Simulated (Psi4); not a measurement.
# B3LYP/def2-QZVP (density fitting, sweep point 5) run of CH6Si (methylsilane)

What is the vertical electron affinity of CH6Si (methylsilane) at B3LYP/def2-QZVP (density fitting, sweep point 5)? 

The results are computed with Psi4 1.11.

## Step 1: The molecule

CH6Si has 8 atoms, charge 0, and is taken as a singlet. As SMILES, `C[SiH3]`. The shape is that of a PBE0-D4/def2-TZVP optimisation.

Bond lengths: C1–Si2 1.871 Å, C1–H3 1.092 Å, C1–H4 1.092 Å, C1–H5 1.092 Å, Si2–H6 1.488 Å, Si2–H7 1.488 Å, Si2–H8 1.488 Å. Some angles: C1–Si2–H6 110.7°, C1–Si2–H7 110.7°, C1–Si2–H8 110.7°, Si2–C1–H3 110.8°, Si2–C1–H4 110.8°, Si2–C1–H5 110.8°, H6–Si2–H7 108.2°, H6–Si2–H8 108.2°, H7–Si2–H8 108.2°, H3–C1–H4 108.1°.

## Step 2: The energy at B3LYP/def2-QZVP (density fitting, sweep point 5)

calc.dat

```
memory 1600 mb

molecule m {
  0 1
  C     -0.181500     0.239740    -0.940300
  Si     0.162420    -0.214550     0.841500
  H     -1.240470     0.112510    -1.175580
  H      0.395470    -0.391420    -1.619800
  H      0.086600     1.280720    -1.133860
  H     -0.624960     0.646220     1.765390
  H      1.605560    -0.040010     1.159870
  H     -0.203110    -1.633210     1.102780
  units angstrom
  symmetry c1
}

set puream true
set scf_type df
set dft_radial_points 99
set dft_spherical_points 590

e = energy("b3lyp/def2-QZVP")
```

On the command line:

```
$ psi4 calc.dat calc.out -n 1
```

calc.out:

```text
[...]
  Running in c1 symmetry.
[...]
  Nuclear repulsion =   62.848655984179004
[...]
  Multiplicity = 1
[...]
  Nalpha       = 13
  Nbeta        = 13
[...]
    Number of basis functions: 307
[...]
   @DF-RKS iter   1:  -330.95657019375466   -2.62687e-01   2.71488e-03 DIIS/ADIIS
[...]
   @DF-RKS iter   7:  -331.27612264921885   -5.02760e-07   3.51371e-07 DIIS
[...]
    Orbital Energies [Eh]
    ---------------------
    Doubly Occupied:
       1A    -66.094510     2A    -10.162282     3A     -5.263000
       4A     -3.620754     5A     -3.620754     6A     -3.620211
       7A     -0.706167     8A     -0.520640     9A     -0.417209
      10A     -0.417208    11A     -0.336835    12A     -0.336835
      13A     -0.330794
[...]
  @DF-RKS Final Energy:  -331.27612264921885
   => Energetics <=
    Nuclear Repulsion Energy =             62.8486559841790040
    One-Electron Energy =                -580.8645574244545742
    Two-Electron Energy =                 209.8253104984480331
    DFT Exchange-Correlation Energy =     -23.0855317073913504
    Empirical Dispersion Energy =           0.0000000000000000
    VV10 Nonlocal Energy =                  0.0000000000000000
    Total Energy =                       -331.2761226492188484
[...]
 Multipole Moments:
 ------------------------------------------------------------------------------------
     Multipole            Electronic (a.u.)      Nuclear  (a.u.)        Total (a.u.)
 ------------------------------------------------------------------------------------
 L = 1.  Multiply by 2.5417464519 to convert [e a0] to [Debye]
 Dipole X            :          0.2134978           -0.2712066           -0.0577089
 Dipole Y            :         -0.2820702            0.3582950            0.0762248
 Dipole Z            :          1.1063352           -1.4052898           -0.2989546
 Magnitude           :                                                    0.3138700
[...]
```

Run time: 70 s. Hardware: 1 thread of Intel Xeon at 2.70GHz, shared host; peak memory 1.2 GiB.

## Step 3: The doublet anion, same level

ch6si.inp

```
memory 1600 MB

molecule molecule1 {
  -1 2
  C     -0.181500     0.239740    -0.940300
  Si     0.162420    -0.214550     0.841500
  H     -1.240470     0.112510    -1.175580
  H      0.395470    -0.391420    -1.619800
  H      0.086600     1.280720    -1.133860
  H     -0.624960     0.646220     1.765390
  H      1.605560    -0.040010     1.159870
  H     -0.203110    -1.633210     1.102780
  units angstrom
  symmetry c1
}

set {
  basis                def2-QZVP
  reference            uks
  puream               true
  scf_type             df
  dft_radial_points    99
  dft_spherical_points 590
  maxiter              100
}

e = energy('b3lyp')
print_variables()
```

On the command line:

```
$ psi4 -i ch6si.inp -o ch6si.out -n 1
```

ch6si.out:

```text
[...]
  Running in c1 symmetry.
[...]
  Nuclear repulsion =   62.848655984179004
[...]
  Multiplicity = 2
[...]
  Nalpha       = 14
  Nbeta        = 13
[...]
    Number of basis functions: 307
[...]
   @DF-UKS iter   1:  -330.66859259966594    2.52907e-02   3.22296e-03 DIIS/ADIIS
[...]
   @DF-UKS iter  10:  -331.21856329972604   -3.37597e-07   1.92107e-07 DIIS
[...]
   @S^2 Observed:                7.505857746E-01
[...]
    Orbital Energies [Eh]
    ---------------------
    Alpha Occupied:
       1A    -65.919942     2A     -9.974972     3A     -5.087166
       4A     -3.445348     5A     -3.445348     6A     -3.443999
       7A     -0.525875     8A     -0.347229     9A     -0.237192
      10A     -0.237191    11A     -0.165715    12A     -0.165715
      13A     -0.153580    14A      0.110786
    Alpha Virtual:
      15A      0.169794    16A      0.180007    17A      0.180008
      18A      0.201376    19A      0.223154    20A      0.223155
      21A      0.250641    22A      0.250641    23A      0.274938
      24A      0.274939    25A      0.290242    26A      0.307232
[...]
  @DF-UKS Final Energy:  -331.21856329972604
   => Energetics <=
    Nuclear Repulsion Energy =             62.8486559841790040
    One-Electron Energy =                -585.4025061674349217
    Two-Electron Energy =                 214.5293509315436893
    DFT Exchange-Correlation Energy =     -23.1940640480138036
    Empirical Dispersion Energy =           0.0000000000000000
    VV10 Nonlocal Energy =                  0.0000000000000000
    Total Energy =                       -331.2185632997259859
[...]
 Multipole Moments:
 ------------------------------------------------------------------------------------
     Multipole            Electronic (a.u.)      Nuclear  (a.u.)        Total (a.u.)
 ------------------------------------------------------------------------------------
 L = 1.  Multiply by 2.5417464519 to convert [e a0] to [Debye]
 Dipole X            :          0.3588462           -0.2712066            0.0876395
 Dipole Y            :         -0.4740763            0.3582950           -0.1157812
 Dipole Z            :          1.8594141           -1.4052898            0.4541242
 Magnitude           :                                                    0.4767754
[...]
```

Run time: 3 min. Hardware: 1 thread of Intel Xeon at 2.70GHz, shared host; peak memory 1.2 GiB.

## Step 4: Outcome

At B3LYP/def2-QZVP (density fitting, sweep point 5):

| quantity | value |
| --- | --- |
| singlet CH6Si: total energy | -331.27612 Eh |
| singlet CH6Si: dipole moment | 0.80 D |
| singlet CH6Si: HOMO energy | -9.00 eV |
| singlet CH6Si: LUMO energy | 0.11 eV |
| singlet CH6Si: HOMO–LUMO gap | 9.11 eV |
| doublet anion: total energy | -331.21856 Eh |
| doublet anion: HOMO energy (highest over α and β) | 3.01 eV |
| doublet anion: LUMO energy (lowest over α and β) | 4.18 eV |
| doublet anion: ⟨S²⟩ | 0.751 |
| vertical electron affinity (to the doublet anion) | -1.566 eV |

What this shows: The anion lies 1.57 eV (151 kJ/mol) above the neutral: the electron isn't bound at this level, and such a value depends on the basis. Without diffuse functions anions come out too high. The HOMO (doublet anion) lies at positive energy, 3.01 eV; only total energies tell whether the electron is bound.
